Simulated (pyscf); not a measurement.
7 gas-phase steps of one pattern: four-centre exchange on the singlet surface, H–H, O–Si/Ge/Sn broken and H–O, H–Si/Ge/Sn formed. Single points on ωB97X-D3(BJ)/def2-SVP structures (PySCF, gas phase). Electronic energies in eV, from the separated reactants; ΔE‡ at ωB97M-D3(BJ)/def2-TZVP, beside the barrier at PBE/def2-TZVP on the same structures. Rows were drawn at random from the steps of this pattern with a verified saddle, stable references and no exit in the data more than 5 kcal/mol lower.

```tsv
row	step	ΔE‡(PBE)	ΔE‡
1	HO–GeH₂–GeH₃ (SMILES [OH][GeH2][GeH3]) + H₂ (SMILES [H][H]) -> H₃Ge–GeH₃ (SMILES [GeH3][GeH3]) + H₂O (SMILES O)	1.66	1.92
2	HO–GeH₂–OH (SMILES [OH][GeH2][OH]) + H₂ (SMILES [H][H]) -> HO–GeH₃ (SMILES [OH][GeH3]) + H₂O (SMILES O)	1.65	1.89
3	HO–GeH(Cl)–Cl (SMILES [OH][GeH]([Cl])[Cl]) + H₂ (SMILES [H][H]) -> Cl–GeH₂–Cl (SMILES [Cl][GeH2][Cl]) + H₂O (SMILES O)	1.79	2.02
4	HO–BH–O–SiH₃ (SMILES OBO[SiH3]) + H₂ (SMILES [H][H]) → HO–BH–OH (SMILES OBO) + SiH₄ (SMILES [SiH4])	2.21	2.48
5	HO–Si(Cl)(Cl)–Cl (SMILES O[Si](Cl)(Cl)Cl) + H₂ (SMILES [H][H]) → Cl–SiH(Cl)–Cl (SMILES Cl[SiH](Cl)Cl) + H₂O (SMILES O)	2.14	?
6	H₂N–SiH(OH)–Cl (SMILES N[SiH](O)Cl) + H₂ (SMILES [H][H]) → H₂N–SiH₂–Cl (SMILES N[SiH2]Cl) + H₂O (SMILES O)	2.15	2.43
7	HO–SiH₂–OH (SMILES O[SiH2]O) + H₂ (SMILES [H][H]) → HO–SiH₃ (SMILES O[SiH3]) + H₂O (SMILES O)	2.08	2.33
```

Q: From a straight line through the complete rows, estimate the missing barrier and say how far the line can be trusted.

A: Over the 6 complete rows the means are +1.92 (ΔE‡(PBE)) and 2.18 (ΔE‡); least squares gives b = 1.05 and a = 0.16 eV, with residuals of 0.01 eV (root mean square; largest 0.02, row 3). For row 5: 0.16 + 1.05 × (+2.14) = 2.41 eV. The computed barrier is 2.39 eV, 0.02 under the line. The line follows these rows closely. Each barrier is that of the saddle found. Elements up to Kr have no core potential and no relativistic terms here.
